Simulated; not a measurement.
Donors bound to Ga(Cl)3. All species are isolated molecules in the gas phase. One relaxed conformer stands for each flexible species; it need not be the lowest. Strings in code marks are SMILES.

Quantity: electronic binding energy of the ligand (relaxed singlet parts, no counterpoise or zero-point term), in kcal/mol.

A: CH3OH: [Ga(Cl)3(CH3OH)]
B: O(CH3)2: [Ga(Cl)3(O(CH3)2)]
C: CH3CN: [Ga(Cl)3(CH3CN)]
D: NH3: [Ga(Cl)3(NH3)]
E: H2O: [Ga(Cl)3(H2O)]

Q: Order them by electronic binding energy of the ligand (relaxed singlet parts, no counterpoise or zero-point term) (lowest first) at the level frozen-core CCSD(T)/cc-pVTZ // PBE-D3(BJ)/def2-SVP.

A: E (23.4 kcal/mol), C (24.1 kcal/mol), A (27.1 kcal/mol), B (29.2 kcal/mol), D (35.9 kcal/mol)
